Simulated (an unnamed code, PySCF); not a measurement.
Wanted: the gas-phase enthalpy of formation of C=CCCCCC at 298 K. Reaction (SMILES): C=CCCCCC [hept-1-ene] + 5 C (CH4) → C=C (C2H4) + 5 CC (C2H6) [ethane]; bond separation energy.

Each molecule is optimised on its own at B3LYP-D3(BJ)/def2-TZVP (unnamed code), one conformer each, not searched for the lowest. Cores are frozen in the correlated levels unless marked. UHF or UKS for open shells. No spin-orbit coupling. Non-relativistic. Basis-set limits of correlation are two-point, X^-3; Hartree-Fock from the larger set. The bracket is a focal-point correction in the basis named. Thermal terms are rigid-rotor harmonic-oscillator values from B3LYP-D3(BJ) frequencies (unnamed code or PySCF) at 298.15 K and 1 atm. 1 Eh = 627.5095 kcal/mol. PBE is always shown; the other two functionals were drawn at random. The atomisation route leaves out scalar relativity and anharmonic zero-point terms, the atoms' spin-orbit terms, and in the frozen-core level the core correlation. Atomic data: G2/97 table in ASE.

Tabulated enthalpies of formation of the partners: C (CH4) -17.8 kcal/mol, ATcT 1.112; C=C (C2H4) 12.6 kcal/mol, ATcT 1.112; CC (C2H6) -20.0 kcal/mol, ATcT 1.112. G2/97 and CRC values are older and not checked against later work.

| level | computed ΔH of the reaction (kcal/mol) | ΔHf by atomisation and measured atoms (kcal/mol) |
|---|---|---|
| PBE/def2-TZVPD (unnamed code) | 12.8 | -39.9 |
| B3LYP-D3(BJ)/def2-TZVPD (unnamed code + dftd3) | 14.5 | -15.4 |
| wB97X-V/def2-TZVPD (unnamed code) | 14.4 | -12.1 |
| RI-MP2/CBS(cc-pVTZ,cc-pVQZ)+[CCSD(T)-MP2]/cc-pVTZ (unnamed code) | 15.9 | -12.7 |

Derive ΔHf from the reaction at each level, and compare how far the levels part by the two routes.


The partners sum to 1.6 kcal/mol (products minus other reactants), so ΔHf = (1.6 - ΔH):
- PBE/def2-TZVPD: -11.2; errors +3.7 by the reaction, -25.0 by atomisation
- B3LYP-D3(BJ)/def2-TZVPD: -12.9; errors +2.0 by the reaction, -0.5 by atomisation
- wB97X-V/def2-TZVPD: -12.8; errors +2.1 by the reaction, +2.8 by atomisation
- RI-MP2/CBS(cc-pVTZ,cc-pVQZ)+[CCSD(T)-MP2]/cc-pVTZ: -14.3; errors +0.6 by the reaction, +2.2 by atomisation
All levels span 3.1 kcal/mol by the reaction and 27.8 by atomisation; without PBE they span 1.5 and 3.3. The errors are against the measured -14.9 kcal/mol (CRC Handbook).
